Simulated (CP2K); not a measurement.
# GFN1-xTB run of C4H6 (1,3-butadiene), part 2 of 2

CP2K 2026.2. Earlier steps stand in the parts before.

**3. The doublet cation at the same level**

The input, qs.inp:

```
&GLOBAL
    PROJECT_NAME qs
    RUN_TYPE ENERGY
    PRINT_LEVEL MEDIUM
&END GLOBAL

&FORCE_EVAL
    METHOD Quickstep
    &DFT
        CHARGE 1
        MULTIPLICITY 2
        UKS T
        &QS
            METHOD XTB
            EPS_DEFAULT 1.0E-10
            &XTB
                GFN_TYPE TBLITE
                &TBLITE
                    METHOD GFN1
                &END TBLITE
                CHECK_ATOMIC_CHARGES F
            &END XTB
        &END QS
        &POISSON
            PERIODIC NONE
            POISSON_SOLVER ANALYTIC
        &END POISSON
        &SCF
            SCF_GUESS ATOMIC
            EPS_SCF 1.0E-07
            MAX_SCF 150
            ADDED_MOS 4
            &DIAGONALIZATION
                ALGORITHM STANDARD
            &END DIAGONALIZATION
            &MIXING
                METHOD DIRECT_P_MIXING
                ALPHA 0.4
            &END MIXING
            &SMEAR ON
                METHOD FERMI_DIRAC
                ELECTRONIC_TEMPERATURE [K] 300
                FIXED_MAGNETIC_MOMENT 1.0
            &END SMEAR
        &END SCF
        &PRINT
            &MOMENTS
                PERIODIC F
                REFERENCE COM
                MAX_MOMENT 1
            &END MOMENTS
            &MO ON
                ENERGIES T
                OCCUPATION_NUMBERS T
                NDIGITS 6
                &EACH
                    QS_SCF 0
                &END EACH
                ADD_LAST NUMERIC
            &END MO
            &HIRSHFELD OFF
            &END HIRSHFELD
        &END PRINT
    &END DFT
    &SUBSYS
        &CELL
            ABC 20.2 19 20.1
            PERIODIC NONE
        &END CELL
        &COORD
            C      8.853000    10.322300     8.978250
            C      9.539300     9.958500    10.060350
            C     10.660800     9.041600    10.039450
            C     11.347000     8.677600    11.121650
            H      9.107000     9.938200     7.995450
            H      8.019700    11.011500     9.038250
            H      9.260900    10.360300    11.032450
            H     10.939300     8.639900     9.067350
            H     11.092700     9.061500    12.104550
            H     12.180300     7.988500    11.061650
        &END COORD
    &END SUBSYS
&END FORCE_EVAL
```

Launch:

```sh
$ OMP_NUM_THREADS=1 cp2k.psmp -i qs.inp -o qs.out
```

The program printed:

```text
CP2K| version string:                                       CP2K version 2026.2
 CP2K| Input file name                                                    qs.inp

 GLOBAL| Basis set file name                                           BASIS_SET
 GLOBAL| Potential file name                                           POTENTIAL
 GLOBAL| Coordinate file name                                      __STD_INPUT__
 GLOBAL| Method name                                                        CP2K
 GLOBAL| Project name                                                         qs
 GLOBAL| Run type                                                         ENERGY
 GLOBAL| FFT library                                                       FFTW3
 GLOBAL| Diagonalization library                                       ScaLAPACK
 GLOBAL| Global print level                                               MEDIUM
 GLOBAL| Total number of message passing processes                             1
 GLOBAL| Number of threads for this process                                    1
 GLOBAL| CPU model name                                                  UNKNOWN

 CELL| Volume [angstrom^3]:                                          7714.380000
 CELL| Vector a [angstrom]:      20.200     0.000     0.000   |a| =    20.200000
 CELL| Vector b [angstrom]:       0.000    19.000     0.000   |b| =    19.000000
 CELL| Vector c [angstrom]:       0.000     0.000    20.100   |c| =    20.100000
 CELL| Angle (b,c), alpha [degree]:                                    90.000000
 CELL| Angle (a,c), beta  [degree]:                                    90.000000
 CELL| Angle (a,b), gamma [degree]:                                    90.000000
 CELL| Numerically orthorhombic:                                             YES
 CELL| Periodicity                                                          NONE

 GENERATE|  Preliminary Number of Bonds generated:                             0
 GENERATE|  Achieved consistency in connectivity generation.

                  #####   #####        #     #   #     #       #
                 #     # #     #      #    ##### #     #   # #####  ####
                 #     # #           #       #   ###   #       #   #    #
                 #     #  #####     #        #   #  #  #   #   #   ######
                 #   # #       #   #         #   #   # #   #   #   #
                 #    #  #     #  #          #   #  #  # # #   #    #   #
                  #### #  #####  #           #   ###   ##  #   #     ###

                                   GFN1-xTB
                                 Version 0.0

 xTB| Parameter file                                             xTB1_parameters
 xTB| Basis expansion STO-NG                                                   6
 xTB| Basis expansion STO-NG for Hydrogen                                      4
 xTB| Repulsive pair potential accuracy                               0.1000E-09
 xTB| Repulsive enhancement factor                                      0.000000
 xTB| Halogen interaction potential                                            T
 xTB| Halogen interaction potential cutoff radius                         20.000
 xTB| Nonbonded interactions                                                   F
 xTB| vdW potential type:                                              DFTD3(BJ)
 xTB| D3 Dispersion: Parameter                                         dftd3.dat
 xTB| Huckel constants ks kp kd                        1.850     2.250     2.000
 xTB| Huckel constants ksp k2sh                                  2.080     2.850
 xTB| Mataga-Nishimoto exponent                                            2.000
 xTB| Repulsion potential exponent                                         1.500
 xTB| Coordination number scaling kcn(s) kcn(p) kc     0.006    -0.003    -0.005
 xTB| Electronegativity scaling                                           -0.007
 xTB| Halogen potential scaling kxr kx2                          1.300     0.440
 xTB| SCC mixer:                                                       AUTO
 xTB| tblite accuracy:                                                 1.000E+00
 xTB| tblite SCC mixer damping:                                            0.400
 xTB| tblite SCC mixer iterations:                                           250
 xTB| tblite SCC mixer memory:                                               250
 xTB| tblite SCC mixer solver:                                         GVD
 xTB| tblite SCC mixer omega0:                                         1.000E-02
 xTB| tblite SCC mixer min weight:                                     1.000E+00
 xTB| tblite SCC mixer max weight:                                     1.000E+05
 xTB| tblite SCC mixer weight factor:                                  1.000E-02

 ATOMIC KIND INFORMATION

  1. Atomic kind: C                                     Number of atoms:       4

     Orbital Basis Set                                                 C _STO-6G

       Number of orbital shell sets:                                           2
       Number of orbital shells:                                               2
       Number of primitive Cartesian functions:                               12
       Number of Cartesian basis functions:                                    4
       Number of spherical basis functions:                                    4
       Norm type:                                                              3

     AE Potential information for                                         Carbon
       Gaussian exponent of the core charge distribution:               3.373250
       Electronic configuration (s p d ...):                       2   2   0   0

  2. Atomic kind: H                                     Number of atoms:       6

     Orbital Basis Set                                                 H _STO-7G

       Number of orbital shell sets:                                           2
       Number of orbital shells:                                               2
       Number of primitive Cartesian functions:                               11
       Number of Cartesian basis functions:                                    2
       Number of spherical basis functions:                                    2
       Norm type:                                                              3

     AE Potential information for                                       Hydrogen
       Gaussian exponent of the core charge distribution:              12.500000
       Electronic configuration (s p d ...):                       1   0   0   0

 MOLECULE KIND INFORMATION

 All atoms are their own molecule, skipping detailed information

 TOTAL NUMBERS AND MAXIMUM NUMBERS

  Total number of            - Atomic kinds:                                   2
                             - Atoms:                                         10
                             - Shell sets:                                    20
                             - Shells:                                        20
                             - Primitive Cartesian functions:                114
                             - Cartesian basis functions:                     28
                             - Spherical basis functions:                     28

  Maximum angular momentum of the orbital basis functions:                     1

 MODULE QUICKSTEP: ATOMIC COORDINATES IN ANGSTROM

   Atom Kind Element         X             Y             Z       Z(eff)     Mass
      1    1 C     6      8.853000     10.322300      8.978250   4.0000  12.0107
      2    1 C     6      9.539300      9.958500     10.060350   4.0000  12.0107
      3    1 C     6     10.660800      9.041600     10.039450   4.0000  12.0107
[... 6 lines of this table left out ...]
     10    2 H     1     12.180300      7.988500     11.061650   1.0000   1.0079

 SCF PARAMETERS         Density guess:                                    ATOMIC
                        --------------------------------------------------------
                        max_scf:                                             150
                        max_scf_history:                                       0
                        max_diis:                                              4
                        --------------------------------------------------------
                        eps_scf:                                        1.00E-07
                        eps_scf_history:                                0.00E+00
                        eps_diis:                                       1.00E-01
                        eps_eigval:                                     1.00E-05
                        --------------------------------------------------------
                        level_shift [a.u.]:                             0.000000
                        added MOs                                        17    4
                        --------------------------------------------------------
                        Mixing method:                           DIRECT_P_MIXING
                        --------------------------------------------------------
                        Smear method:                                FERMI_DIRAC
                        Electronic temperature [K]:                        300.0
                        Electronic temperature [a.u.]:                  9.50E-04
                        Accuracy threshold:                             1.00E-10
                        Fixed magnetic moment set to:                        1.0
                        --------------------------------------------------------
                        No outer SCF

 PW_GRID| Information for grid number                                          1
 PW_GRID| Cutoff [a.u.]                                                      1.0
 PW_GRID| spherical cutoff:                                                   NO
 PW_GRID|   Bounds   1             -9       8                Points:          18
 PW_GRID|   Bounds   2             -9       8                Points:          18
 PW_GRID|   Bounds   3             -9       8                Points:          18
 PW_GRID| Volume element (a.u.^3)   8.926         Volume (a.u.^3)     52059.2173
 PW_GRID| Grid span                                                    FULLSPACE

 POISSON| Solver                                                        ANALYTIC
 POISSON| Periodicity                                                       NONE

 Extrapolation method: initial_guess

 Spin 1

 Number of electrons:                                                         11
 Number of occupied orbitals:                                                 11
 Number of molecular orbitals:                                                28

 Spin 2

 Number of electrons:                                                         10
 Number of occupied orbitals:                                                 10
 Number of molecular orbitals:                                                14

 Number of orbital functions:                                                 28
 Number of independent orbital functions:                                     28

 SCF WAVEFUNCTION OPTIMIZATION

  Step     Update method      Time    Convergence         Total energy    Change
  ------------------------------------------------------------------------------
     1 TBLite/Diag 0.40E+00    0.0     0.07836864       -11.0710793803 -1.11E+01
     2 TBLite/Diag 0.40E+00    0.0     0.02495271       -11.0824550716 -1.14E-02
     3 TBLite/Diag 0.40E+00    0.0     0.00922661       -11.0831733704 -7.18E-04
     4 TBLite/Diag 0.40E+00    0.0     0.00164031       -11.0831876004 -1.42E-05
     5 TBLite/Diag 0.40E+00    0.0     0.00179232       -11.0831950154 -7.41E-06
     6 TBLite/Diag 0.40E+00    0.0     0.00028213       -11.0831952889 -2.74E-07
     7 TBLite/Diag 0.40E+00    0.0     0.00019055       -11.0831953121 -2.32E-08
     8 TBLite/Diag 0.40E+00    0.0     0.00008211       -11.0831953803 -6.82E-08
     9 TBLite/Diag 0.40E+00    0.0     0.00001245       -11.0831953805 -1.97E-10
    10 TBLite/Diag 0.40E+00    0.0     0.00000495       -11.0831953805 -4.39E-11
    11 TBLite/Diag 0.40E+00    0.0     0.00000213       -11.0831953806 -3.56E-11
    12 TBLite/Diag 0.40E+00    0.0     0.00000004       -11.0831953806 -5.33E-15

  *** SCF run converged in    12 steps ***

  Core Hamiltonian energy:                                    -11.41555959678280
  Repulsive potential energy:                                   0.21769329301827
  Electrostatic energy:                                         0.12204347824148
  Self-consistent dispersion energy:                            0.00000000000000
  Non-self consistent dispersion energy:                       -0.00270992219495
  Correction for halogen bonding:                               0.00000000000000
  Electronic entropic energy:                                  -0.00000000003631
  Fermi energy:                                                -0.63210340768243

  Total energy:                                               -11.08319538058166
  Total energy (extrapolated to T->0):                        -11.08319538056350

 MULLIKEN POPULATION ANALYSIS

 # Atom  Element  Kind  Atomic population (alpha,beta)   Net charge  Spin moment
      1   C          1           2.158536     1.730882     0.110582     0.427654
      2   C          1           2.031932     1.903516     0.064552     0.128415
      3   C          1           2.031943     1.903485     0.064572     0.128458
[... 6 lines of this table left out ...]
     10   H          2           0.427255     0.451700     0.121045    -0.024444
 # Total charge and spin        11.000000    10.000000     1.000000

 TB_DIPOLE| Dipole type                                             non-periodic
 TB_DIPOLE| Ref. Point [Bohr]      19.08627238      17.95239474      18.99161119
 TB_DIPOLE| Moment [a.u.]           0.00004239      -0.00009598       0.00007413
 TB_DIPOLE| Moment [Debye]          0.00010775      -0.00024397       0.00018843
 TB_DIPOLE| Derivative [a.u.]       0.00000000       0.00000000       0.00000000

 MO| ALPHA EIGENVALUES AND OCCUPATION NUMBERS
 MO|
 MO|  Index      Eigenvalue [a.u.]        Eigenvalue [eV]             Occupation
 MO|      1              -0.909724             -24.754841               1.000000
 MO|      2              -0.896606             -24.397888               1.000000
 MO|      3              -0.852752             -23.204557               1.000000
[... 24 lines of this table left out ...]
 MO|     28               0.387611              10.547421               0.000000
 MO| Sum:                                                              11.000000
 MO| E(Fermi):           -0.577462 a.u.        -15.713546 eV
 MO| Band gap:            0.137646 a.u.          3.745526 eV

 MO| BETA EIGENVALUES AND OCCUPATION NUMBERS
 MO|
 MO|  Index      Eigenvalue [a.u.]        Eigenvalue [eV]             Occupation
 MO|      1              -0.900246             -24.496940               1.000000
 MO|      2              -0.884281             -24.062497               1.000000
 MO|      3              -0.842600             -22.928325               1.000000
[... 10 lines of this table left out ...]
 MO|     14              -0.339242              -9.231241               0.000000
 MO| Sum:                                                              10.000000
 MO| E(Fermi):           -0.686745 a.u.        -18.687271 eV

 ENERGY| Total FORCE_EVAL ( QS ) energy [hartree]            -11.083195380581659

 MEMORY| Estimated peak process memory [MiB]                                 143

 -------------------------------------------------------------------------------
 ----                             MULTIGRID INFO                            ----
 -------------------------------------------------------------------------------
 total grid count     :           552              cutoff [a.u.]            1.00

 -------------------------------------------------------------------------------
 -                                                                             -
 -                                T I M I N G                                  -
 -                                                                             -
 -------------------------------------------------------------------------------
 SUBROUTINE                       CALLS  ASD         SELF TIME        TOTAL TIME
                                MAXIMUM       AVERAGE  MAXIMUM  AVERAGE  MAXIMUM
 CP2K                                 1  1.0    0.002    0.002    0.031    0.031
 qs_energies                          1  2.0    0.000    0.000    0.025    0.025
 scf_env_do_scf                       1  3.0    0.000    0.000    0.022    0.022
 scf_env_do_scf_inner_loop           12  4.0    0.001    0.001    0.022    0.022
 qs_scf_new_mos                      12  5.0    0.000    0.000    0.019    0.019
 calculate_dm_sparse                 26  6.0    0.000    0.000    0.011    0.011
 cp_dbcsr_plus_fm_fm_t               26  7.0    0.000    0.000    0.011    0.011
 dbcsr_multiply_generic              26  8.0    0.000    0.000    0.008    0.008
 make_m2s                            52  9.0    0.000    0.000    0.004    0.004
 copy_dbcsr_to_fm                    48  6.4    0.000    0.000    0.004    0.004
 dbcsr_complete_redistribute         99  8.2    0.002    0.002    0.004    0.004
 qs_diis_b_step                      11  6.0    0.000    0.000    0.003    0.003
 qs_init_subsys                       1  2.0    0.001    0.001    0.003    0.003
 eigensolver                         25  6.0    0.001    0.001    0.003    0.003
 copy_fm_to_dbcsr                    51  8.0    0.000    0.000    0.002    0.002
 -------------------------------------------------------------------------------

 -------------------------------------------------------------------------------
```

Run time: 0.22 s. Hardware: 1 thread of Arm Neoverse V2, shared host.

**4. Outcome**

The summary covers parts 1 to 2.

At GFN1-xTB:

| quantity | value |
| --- | --- |
| singlet C4H6: total energy | -11.62724 Eh |
| singlet C4H6: dipole moment (from atomic charges alone) | 0.00 D |
| singlet C4H6: HOMO energy | -11.48 eV |
| singlet C4H6: LUMO energy | -7.73 eV |
| singlet C4H6: HOMO–LUMO gap | 3.74 eV |
| singlet C4H6: dispersion energy | -7.11 kJ/mol |
| doublet cation: total energy | -11.08320 Eh |
| doublet cation: HOMO energy (highest over α and β) | -18.56 eV |
| doublet cation: LUMO energy (lowest over α and β) | -18.15 eV |
| doublet cation: dispersion energy | -7.11 kJ/mol |
| vertical ionisation energy (to the doublet cation) | 14.804 eV |

The vertical ionisation energy comes to 14.80 eV (1428 kJ/mol). No empirical shift is applied, and without it xTB methods put this difference several eV too high.
